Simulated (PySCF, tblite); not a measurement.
# C4H9N: changes of charge, part 3 of 3

tblite 0.8.0 and PySCF 2.14.0. Atoms count from 0.

### 15 Single point (C₄H₉N+ (doublet), [CH2][C+](C)CN): wB97X-D3(BJ)/ma-def2-TZVP in N,N-dimethylformamide

Geometry: PBE0-D3(BJ)/def2-SVP.

The job: settings as JSON, then the geometry in Å.

```
{"job": {"kind": "sp", "xc": "wB97X", "basis": "ma-def2-TZVP", "d3": "d3bj", "grid": 2, "solvent": "N,N-dimethylformamide"}, "charge": 1, "multiplicity": 2}
C     -1.049960     1.232940    -0.995319
C     -0.442377     0.300661    -0.209556
C     -1.157894    -0.503969     0.810412
C      1.011620     0.083620    -0.406789
N      1.673089    -0.820968     0.417543
H     -2.115270     1.449983    -0.886790
H     -0.497752     1.798738    -1.751691
H     -2.220418    -0.240485     0.871674
H     -0.705444    -0.358004     1.809255
H     -1.089622    -1.584240     0.581629
H      1.143539    -0.222268    -1.483761
H      1.552826     1.059353    -0.418375
H      1.178059    -1.444673     1.049555
H      2.680104    -0.941222     0.346773
```

What it wrote:

```text
final grid: 104176 points
cycle   1  E = -212.5311290719  dE = -1.631e-03  |g| = 2.234e-02  |ddm| = 1.781e-01
cycle   2  E = -212.5317377259  dE = -6.087e-04  |g| = 1.452e-02  |ddm| = 5.132e-02
cycle   3  E = -212.5321295922  dE = -3.919e-04  |g| = 1.262e-02  |ddm| = 1.976e-02
cycle   4  E = -212.5325941763  dE = -4.646e-04  |g| = 1.024e-02  |ddm| = 2.415e-02
cycle   5  E = -212.5333171400  dE = -7.230e-04  |g| = 8.261e-03  |ddm| = 4.511e-02
cycle   6  E = -212.5339768621  dE = -6.597e-04  |g| = 3.694e-03  |ddm| = 7.218e-02
cycle   7  E = -212.5339950799  dE = -1.822e-05  |g| = 3.378e-03  |ddm| = 5.907e-03
cycle   8  E = -212.5340553371  dE = -6.026e-05  |g| = 2.046e-03  |ddm| = 1.549e-02
cycle   9  E = -212.5340796396  dE = -2.430e-05  |g| = 8.100e-04  |ddm| = 1.292e-02
cycle  10  E = -212.5340828593  dE = -3.220e-06  |g| = 8.324e-04  |ddm| = 4.062e-03
cycle  11  E = -212.5340849500  dE = -2.091e-06  |g| = 2.394e-04  |ddm| = 3.731e-03
cycle  12  E = -212.5340851545  dE = -2.045e-07  |g| = 2.830e-04  |ddm| = 1.570e-03
cycle  13  E = -212.5340852414  dE = -8.695e-08  |g| = 4.375e-05  |ddm| = 8.994e-04
cycle  14  E = -212.5340852481  dE = -6.721e-09  |g| = 1.609e-05  |ddm| = 2.589e-04
converged SCF energy = -212.5340852481
```

Run time: 30 s. Hardware: 1 thread of Arm Neoverse V1, shared host; peak memory 0.83 GiB.

### 16 Changes of charge: wB97X-D3(BJ)/ma-def2-TZVP

This step combines the energies above: geometries from PBE0-D3(BJ)/def2-SVP, zero-point and thermal terms from PBE0-D3(BJ)/def2-SVP.

The job: settings as JSON, then the geometry in Å.

```
{"job": {"kind": "rx", "dirs": [1], "geom": {"xc": "PBE0", "basis": "def2-SVP", "d3": "d3bj", "grid": 1}, "hess": 1, "level": {"xc": "wB97X", "basis": "ma-def2-TZVP", "d3": "d3bj", "solvents": ["N,N-dimethylformamide"]}}, "charge": 0, "multiplicity": 1}
C     -0.932977     1.405911    -0.659610
C     -0.460246     0.227650    -0.237691
C     -1.292852    -0.769468     0.508338
C      0.973089    -0.169360    -0.488469
N      1.661109    -0.456137     0.758059
H     -1.972695     1.700134    -0.490039
H     -0.294155     2.113243    -1.196933
H     -2.292971    -0.379203     0.741916
H     -0.783831    -1.059738     1.439723
H     -1.409945    -1.693410    -0.083714
H      0.974705    -1.096497    -1.090209
H      1.453411     0.609952    -1.115078
H      1.794303     0.402804     1.288304
H      2.586033    -0.839115     0.579562
```

Output (the driver's rows laid out field by field):

```text
ionisation and electron attachment, wB97X-D3(BJ)/ma-def2-TZVP // PBE0-D3(BJ)/def2-SVP

row 1
  change                  oxidation
  charge                  1
  multiplicity            2
  vertical_ev             9.3636
  vertical_s2             0.753
  formula                 C4H9N
  smiles                  [CH2][C+](C)CN
  kept                    yes
  pieces                  1
  point_group             C1
  adiabatic_electronic_ev 8.75
  adiabatic_ev            8.635
  free_energy_ev          8.6053
  s2                      0.768
  bonds_moved             3 4 1.452 1.391; 1 3 1.508 1.483; 0 1 1.338 1.362; 3 10 1.105 1.127
  spin_on                 4 N 0.502; 0 C 0.325; 10 H 0.116
  charge_moved            4 N 0.267; 0 C 0.14; 11 H 0.125; 10 H 0.108
  vertical_back_ev        8.176
  relaxation_parent_ev    0.574
  relaxation_ion_ev       0.6136
  reorganisation_ev       1.1876
  solution                solvent N,N-dimethylformamide, absolute_potential_v 6.1482, solvation_parent_kj -18.0, solvation_ion_kj -255.07
```

Run time: 15 min. Hardware: 1 thread of Arm Neoverse V1, shared host; peak memory 0.83 GiB.

Energy taken up on oxidation, or given off on reduction (eV; adiabatic with zero-point energy):

```tsv
change	product	vertical	adiabatic	free energy	reorganisation	⟨S²⟩
oxidation (multiplicity 2)	[CH2][C+](C)CN	9.36	8.63	8.61	1.19	0.77
```

On oxidation to multiplicity 2 charge changes most on N4 (+0.27 e), C0 (+0.14 e), H11 (+0.12 e); the spin sits on N4 (0.50), C0 (0.33), H10 (0.12); the bond C3–N4 goes from 1.452 to 1.391 Å; the absolute potential is 6.15 V in N,N-dimethylformamide.

### 17 Single point (C4H9N): wB97X-D3(BJ)/aug-pcseg-1

Geometry: PBE0-D3(BJ)/def2-SVP.

Settings changed since step 16:

```diff
@@ -1,2 +1,2 @@
-{"job": {"kind": "rx", "dirs": [1], "geom": {"xc": "PBE0", "basis": "def2-SVP", "d3": "d3bj", "grid": 1}, "hess": 1, "level": {"xc": "wB97X", "basis": "ma-def2-TZVP", "d3": "d3bj", "solvents": ["N,N-dimethylformamide"]}}, "charge": 0, "multiplicity": 1}
+{"job": {"kind": "sp", "xc": "wB97X", "basis": "aug-pcseg-1", "d3": "d3bj", "grid": 2}, "charge": 0, "multiplicity": 1}
 C     -0.932977     1.405911    -0.659610
```

What it wrote:

```text
coarse grid: 10992 points
cycle   1  E = -212.5998843822  dE =  5.670e-01  |g| = 3.029e-01  |ddm| = 8.307e+00
cycle   2  E = -212.6185016394  dE = -1.862e-02  |g| = 1.991e-01  |ddm| = 1.447e+00
cycle   3  E = -212.6265149252  dE = -8.013e-03  |g| = 4.209e-02  |ddm| = 5.059e-01
cycle   4  E = -212.6269747153  dE = -4.598e-04  |g| = 1.164e-02  |ddm| = 1.463e-01
cycle   5  E = -212.6270127790  dE = -3.806e-05  |g| = 3.250e-03  |ddm| = 5.558e-02
cycle   6  E = -212.6270164678  dE = -3.689e-06  |g| = 7.413e-04  |ddm| = 1.296e-02
final grid: 104176 points
cycle   7  E = -212.6473887589  dE = -2.037e-05  |g| = 2.308e-03  |ddm| = 1.504e-01
cycle   8  E = -212.6473896389  dE = -8.800e-07  |g| = 1.711e-03  |ddm| = 1.828e-02
cycle   9  E = -212.6473903330  dE = -6.941e-07  |g| = 2.652e-04  |ddm| = 3.428e-03
cycle  10  E = -212.6473903495  dE = -1.652e-08  |g| = 1.516e-04  |ddm| = 1.403e-03
cycle  11  E = -212.6473903558  dE = -6.290e-09  |g| = 1.767e-05  |ddm| = 4.386e-04
converged SCF energy = -212.6473903558
```

Wall time 8.1 s (1 thread of Arm Neoverse V1, shared host); peak memory 0.68 GiB.

### 18 Single point (C4H9N+ (doublet)): wB97X-D3(BJ)/aug-pcseg-1

Geometry: PBE0-D3(BJ)/def2-SVP, that of another charge or spin state.

Settings changed since step 17:

```diff
@@ -1,2 +1,2 @@
-{"job": {"kind": "sp", "xc": "wB97X", "basis": "aug-pcseg-1", "d3": "d3bj", "grid": 2}, "charge": 0, "multiplicity": 1}
+{"job": {"kind": "sp", "xc": "wB97X", "basis": "aug-pcseg-1", "d3": "d3bj", "grid": 2}, "charge": 1, "multiplicity": 2}
 C     -0.932977     1.405911    -0.659610
```

What it wrote:

```text
final grid: 104176 points
cycle   1  E = -212.3024209543  dE = -1.303e-09  |g| = 6.261e-05  |ddm| = 4.174e-04
converged SCF energy = -212.3024209543
```

It took 80 s on 1 thread of Arm Neoverse V1, shared host; peak memory 0.83 GiB.

### 19 Single point (C4H9N): wB97X-D3(BJ)/aug-pcseg-1

Geometry: PBE0-D3(BJ)/def2-SVP, that of another charge or spin state.

The job: settings as JSON, then the geometry in Å.

```
{"job": {"kind": "sp", "xc": "wB97X", "basis": "aug-pcseg-1", "d3": "d3bj", "grid": 2}, "charge": 0, "multiplicity": 1}
C     -1.049960     1.232940    -0.995319
C     -0.442377     0.300661    -0.209556
C     -1.157894    -0.503969     0.810412
C      1.011620     0.083620    -0.406789
N      1.673089    -0.820968     0.417543
H     -2.115270     1.449983    -0.886790
H     -0.497752     1.798738    -1.751691
H     -2.220418    -0.240485     0.871674
H     -0.705444    -0.358004     1.809255
H     -1.089622    -1.584240     0.581629
H      1.143539    -0.222268    -1.483761
H      1.552826     1.059353    -0.418375
H      1.178059    -1.444673     1.049555
H      2.680104    -0.941222     0.346773
```

What it wrote:

```text
coarse grid: 10992 points
cycle   1  E = -212.5770111741  dE =  6.694e-01  |g| = 3.102e-01  |ddm| = 8.588e+00
cycle   2  E = -212.5938880143  dE = -1.688e-02  |g| = 2.313e-01  |ddm| = 1.228e+00
cycle   3  E = -212.6047882035  dE = -1.090e-02  |g| = 3.638e-02  |ddm| = 3.855e-01
cycle   4  E = -212.6052012952  dE = -4.131e-04  |g| = 1.548e-02  |ddm| = 1.790e-01
cycle   5  E = -212.6052661141  dE = -6.482e-05  |g| = 3.607e-03  |ddm| = 4.914e-02
cycle   6  E = -212.6052712402  dE = -5.126e-06  |g| = 1.630e-03  |ddm| = 1.916e-02
final grid: 104176 points
cycle   7  E = -212.6256330341  dE = -2.237e-05  |g| = 2.881e-03  |ddm| = 1.720e-01
cycle   8  E = -212.6256337225  dE = -6.884e-07  |g| = 2.653e-03  |ddm| = 1.913e-02
cycle   9  E = -212.6256352879  dE = -1.565e-06  |g| = 2.595e-04  |ddm| = 5.788e-03
cycle  10  E = -212.6256353069  dE = -1.905e-08  |g| = 1.589e-04  |ddm| = 1.857e-03
cycle  11  E = -212.6256353135  dE = -6.627e-09  |g| = 2.516e-05  |ddm| = 5.263e-04
converged SCF energy = -212.6256353135
```

Wall time 8.3 s (1 thread of Arm Neoverse V1, shared host); peak memory 0.66 GiB.

### 20 Single point (C4H9N+ (doublet), [CH2][C+](C)CN): wB97X-D3(BJ)/aug-pcseg-1

Geometry: PBE0-D3(BJ)/def2-SVP.

Settings changed since step 19:

```diff
@@ -1,2 +1,2 @@
-{"job": {"kind": "sp", "xc": "wB97X", "basis": "aug-pcseg-1", "d3": "d3bj", "grid": 2}, "charge": 0, "multiplicity": 1}
+{"job": {"kind": "sp", "xc": "wB97X", "basis": "aug-pcseg-1", "d3": "d3bj", "grid": 2}, "charge": 1, "multiplicity": 2}
 C     -1.049960     1.232940    -0.995319
```

What it wrote:

```text
final grid: 104176 points
cycle   1  E = -212.2987316068  dE = -1.372e-02  |g| = 2.445e-01  |ddm| = 1.045e+00
cycle   2  E = -212.2936469506  dE =  5.085e-03  |g| = 2.646e-01  |ddm| = 8.784e-01
cycle   3  E = -212.3240997264  dE = -3.045e-02  |g| = 2.596e-02  |ddm| = 4.557e-01
cycle   4  E = -212.3245307925  dE = -4.311e-04  |g| = 7.270e-03  |ddm| = 7.170e-02
cycle   5  E = -212.3246416101  dE = -1.108e-04  |g| = 3.828e-03  |ddm| = 3.691e-02
cycle   6  E = -212.3246812604  dE = -3.965e-05  |g| = 2.601e-03  |ddm| = 2.037e-02
cycle   7  E = -212.3247042345  dE = -2.297e-05  |g| = 1.180e-03  |ddm| = 2.200e-02
cycle   8  E = -212.3247086235  dE = -4.389e-06  |g| = 5.223e-04  |ddm| = 1.126e-02
cycle   9  E = -212.3247092585  dE = -6.350e-07  |g| = 2.255e-04  |ddm| = 4.419e-03
cycle  10  E = -212.3247093537  dE = -9.517e-08  |g| = 1.274e-04  |ddm| = 1.611e-03
cycle  11  E = -212.3247093914  dE = -3.772e-08  |g| = 7.302e-05  |ddm| = 9.034e-04
cycle  12  E = -212.3247094146  dE = -2.324e-08  |g| = 5.917e-05  |ddm| = 6.236e-04
cycle  13  E = -212.3247094313  dE = -1.662e-08  |g| = 3.170e-05  |ddm| = 6.837e-04
cycle  14  E = -212.3247094407  dE = -9.440e-09  |g| = 2.120e-05  |ddm| = 5.722e-04
converged SCF energy = -212.3247094407
```

Wall time 23 s (1 thread of Arm Neoverse V1, shared host); peak memory 0.78 GiB.

### 21 Single point (C₄H₉N): wB97X-D3(BJ)/aug-pcseg-1 in tetrahydrofuran

Geometry: PBE0-D3(BJ)/def2-SVP.

The job: settings as JSON, then the geometry in Å.

```
{"job": {"kind": "sp", "xc": "wB97X", "basis": "aug-pcseg-1", "d3": "d3bj", "grid": 2, "solvent": "tetrahydrofuran"}, "charge": 0, "multiplicity": 1}
C     -0.932977     1.405911    -0.659610
C     -0.460246     0.227650    -0.237691
C     -1.292852    -0.769468     0.508338
C      0.973089    -0.169360    -0.488469
N      1.661109    -0.456137     0.758059
H     -1.972695     1.700134    -0.490039
H     -0.294155     2.113243    -1.196933
H     -2.292971    -0.379203     0.741916
H     -0.783831    -1.059738     1.439723
H     -1.409945    -1.693410    -0.083714
H      0.974705    -1.096497    -1.090209
H      1.453411     0.609952    -1.115078
H      1.794303     0.402804     1.288304
H      2.586033    -0.839115     0.579562
```

What it wrote:

```text
final grid: 104176 points
cycle   1  E = -212.6526104583  dE = -4.402e-04  |g| = 1.134e-02  |ddm| = 4.031e-01
cycle   2  E = -212.6526587960  dE = -4.834e-05  |g| = 7.288e-03  |ddm| = 1.219e-01
cycle   3  E = -212.6526731644  dE = -1.437e-05  |g| = 2.142e-03  |ddm| = 1.983e-02
cycle   4  E = -212.6526764168  dE = -3.252e-06  |g| = 8.408e-04  |ddm| = 2.396e-02
cycle   5  E = -212.6526768120  dE = -3.951e-07  |g| = 2.049e-04  |ddm| = 6.218e-03
cycle   6  E = -212.6526768449  dE = -3.295e-08  |g| = 7.121e-05  |ddm| = 1.152e-03
cycle   7  E = -212.6526768490  dE = -4.036e-09  |g| = 2.756e-05  |ddm| = 5.637e-04
converged SCF energy = -212.6526768490
```

It took 8.8 s on 1 thread of Arm Neoverse V1, shared host; peak memory 0.77 GiB.

### 22 Single point (C₄H₉N+ (doublet), [CH2][C+](C)CN): wB97X-D3(BJ)/aug-pcseg-1 in tetrahydrofuran

Geometry: PBE0-D3(BJ)/def2-SVP.

The job: settings as JSON, then the geometry in Å.

```
{"job": {"kind": "sp", "xc": "wB97X", "basis": "aug-pcseg-1", "d3": "d3bj", "grid": 2, "solvent": "tetrahydrofuran"}, "charge": 1, "multiplicity": 2}
C     -1.049960     1.232940    -0.995319
C     -0.442377     0.300661    -0.209556
C     -1.157894    -0.503969     0.810412
C      1.011620     0.083620    -0.406789
N      1.673089    -0.820968     0.417543
H     -2.115270     1.449983    -0.886790
H     -0.497752     1.798738    -1.751691
H     -2.220418    -0.240485     0.871674
H     -0.705444    -0.358004     1.809255
H     -1.089622    -1.584240     0.581629
H      1.143539    -0.222268    -1.483761
H      1.552826     1.059353    -0.418375
H      1.178059    -1.444673     1.049555
H      2.680104    -0.941222     0.346773
```

What it wrote:

```text
final grid: 104176 points
cycle   1  E = -212.4078638938  dE = -1.193e-03  |g| = 1.915e-02  |ddm| = 4.260e-01
cycle   2  E = -212.4082707162  dE = -4.068e-04  |g| = 1.228e-02  |ddm| = 1.278e-01
cycle   3  E = -212.4085388094  dE = -2.681e-04  |g| = 1.050e-02  |ddm| = 4.155e-02
cycle   4  E = -212.4088356114  dE = -2.968e-04  |g| = 8.377e-03  |ddm| = 5.327e-02
cycle   5  E = -212.4092880194  dE = -4.524e-04  |g| = 6.728e-03  |ddm| = 9.576e-02
cycle   6  E = -212.4097210303  dE = -4.330e-04  |g| = 2.594e-03  |ddm| = 1.577e-01
cycle   7  E = -212.4097424127  dE = -2.138e-05  |g| = 2.166e-03  |ddm| = 1.571e-02
cycle   8  E = -212.4097724264  dE = -3.001e-05  |g| = 1.454e-03  |ddm| = 2.773e-02
cycle   9  E = -212.4097859259  dE = -1.350e-05  |g| = 5.674e-04  |ddm| = 2.564e-02
cycle  10  E = -212.4097879376  dE = -2.012e-06  |g| = 3.951e-04  |ddm| = 7.014e-03
cycle  11  E = -212.4097885455  dE = -6.078e-07  |g| = 1.713e-04  |ddm| = 4.009e-03
cycle  12  E = -212.4097886713  dE = -1.258e-07  |g| = 1.572e-04  |ddm| = 3.710e-03
cycle  13  E = -212.4097886973  dE = -2.608e-08  |g| = 3.324e-05  |ddm| = 1.690e-03
cycle  14  E = -212.4097887006  dE = -3.240e-09  |g| = 1.107e-05  |ddm| = 5.134e-04
converged SCF energy = -212.4097887006
```

Wall time 24 s (1 thread of Arm Neoverse V1, shared host); peak memory 0.78 GiB.

### 23 Changes of charge: wB97X-D3(BJ)/aug-pcseg-1

This step combines the energies above: geometries from PBE0-D3(BJ)/def2-SVP, zero-point and thermal terms from PBE0-D3(BJ)/def2-SVP.

The job: settings as JSON, then the geometry in Å.

```
{"job": {"kind": "rx", "dirs": [1], "geom": {"xc": "PBE0", "basis": "def2-SVP", "d3": "d3bj", "grid": 1}, "hess": 1, "level": {"xc": "wB97X", "basis": "aug-pcseg-1", "d3": "d3bj", "solvents": ["tetrahydrofuran"]}}, "charge": 0, "multiplicity": 1}
C     -0.932977     1.405911    -0.659610
C     -0.460246     0.227650    -0.237691
C     -1.292852    -0.769468     0.508338
C      0.973089    -0.169360    -0.488469
N      1.661109    -0.456137     0.758059
H     -1.972695     1.700134    -0.490039
H     -0.294155     2.113243    -1.196933
H     -2.292971    -0.379203     0.741916
H     -0.783831    -1.059738     1.439723
H     -1.409945    -1.693410    -0.083714
H      0.974705    -1.096497    -1.090209
H      1.453411     0.609952    -1.115078
H      1.794303     0.402804     1.288304
H      2.586033    -0.839115     0.579562
```

Output (the driver's rows laid out field by field):

```text
ionisation and electron attachment, wB97X-D3(BJ)/aug-pcseg-1 // PBE0-D3(BJ)/def2-SVP

row 1
  change                  oxidation
  charge                  1
  multiplicity            2
  vertical_ev             9.3871
  vertical_s2             0.753
  formula                 C4H9N
  smiles                  [CH2][C+](C)CN
  kept                    yes
  pieces                  1
  point_group             C1
  adiabatic_electronic_ev 8.7806
  adiabatic_ev            8.6656
  free_energy_ev          8.636
  s2                      0.767
  bonds_moved             3 4 1.452 1.391; 1 3 1.508 1.483; 0 1 1.338 1.362; 3 10 1.105 1.127
  spin_on                 4 N 0.504; 0 C 0.322; 10 H 0.115
  charge_moved            4 N 0.268; 0 C 0.14; 11 H 0.124; 10 H 0.107
  vertical_back_ev        8.1886
  relaxation_parent_ev    0.592
  relaxation_ion_ev       0.6065
  reorganisation_ev       1.1985
  solution                solvent tetrahydrofuran, absolute_potential_v 6.4647, solvation_parent_kj -13.88, solvation_ion_kj -223.38
```

Wall time 2.5 min (1 thread of Arm Neoverse V1, shared host); peak memory 0.78 GiB.

Energy taken up on oxidation, or given off on reduction (eV; adiabatic with zero-point energy):

```tsv
change	product	vertical	adiabatic	free energy	reorganisation	⟨S²⟩
oxidation (multiplicity 2)	[CH2][C+](C)CN	9.39	8.67	8.64	1.20	0.77
```

On oxidation to multiplicity 2 charge changes most on N4 (+0.27 e), C0 (+0.14 e), H11 (+0.12 e); the spin sits on N4 (0.50), C0 (0.32), H10 (0.12); the bond C3–N4 goes from 1.452 to 1.391 Å; the absolute potential is 6.46 V in tetrahydrofuran.

### 24 Outcome

This closing draws on all 3 parts.

```
                                     quantity                                value
    strongest single infrared mode (GFN2-xTB)                2832 cm⁻¹, 107 km/mol
                 zero-point energy (GFN2-xTB)                        77.2 kcal/mol
                                  point group                                   C1
         rotational constants (main isotopes)                 7.50, 3.89, 2.91 GHz
        surface potential, least and greatest                   -1.39 V and 1.39 V
ionisation energy (wB97X-D3(BJ)/ma-def2-TZVP)  vertical 9.36 eV, adiabatic 8.63 eV
 ionisation energy (wB97X-D3(BJ)/aug-pcseg-1)  vertical 9.39 eV, adiabatic 8.67 eV
```

No mode is imaginary among the 36: a minimum at this level. The strongest single mode, at 2832 cm⁻¹, moves mainly H11. GFN2-xTB is a fitted tight-binding method: band positions and strengths are rough. Its intensities can rank the bands wrongly. Over 3 steps the energy fell by 0.043 eV; of the close pairs, C0–H5 changed most, 1.077 to 1.094 Å (PBE0/def2-SVP). At wB97X-D3(BJ)/ma-def2-TZVP, relaxation with the zero-point term after oxidation moves the energy taken up from 9.36 eV (vertical) to 8.63 eV (adiabatic, with zero-point energy).
